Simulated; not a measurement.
Trial structure: CHO (intended: SMILES [CH]=O), every atom displaced at random, sigma 0.30 A.

```xyz
3

C     -0.0539     0.0811    -0.0201
O      1.5387    -0.0537     0.1263
H     -1.4848    -0.0274    -0.1062
```
Charge 0, spin multiplicity 2.

Task: Describe the outcome of relaxing it with frozen-core CCSD(T)/def2-TZVP, unrestricted as run.

Result: After 8 energy evaluations the energy has fallen by 131.9 kcal/mol and the intended bonds are there. Against the start: Newly counted as bonds: C1–H3 (1.44 → 1.12 Å). The end point (Cs): minimum.

Final geometry:
```xyz
3

C     -0.0131     0.3512    -0.0705
O      1.0232    -0.1849     0.1135
H     -1.0101    -0.1663    -0.0430
```

At the end point <S²> of the reference = 0.77. Bonds are judged by distance (1.2 times the sum of covalent radii, 1.32 for bridging hydrogen, 1.5 where pieces are held stiffly; atoms across a flat four-ring of two O, N, S or halogen bridges, and doubly bridged s-block atoms, are not joined).
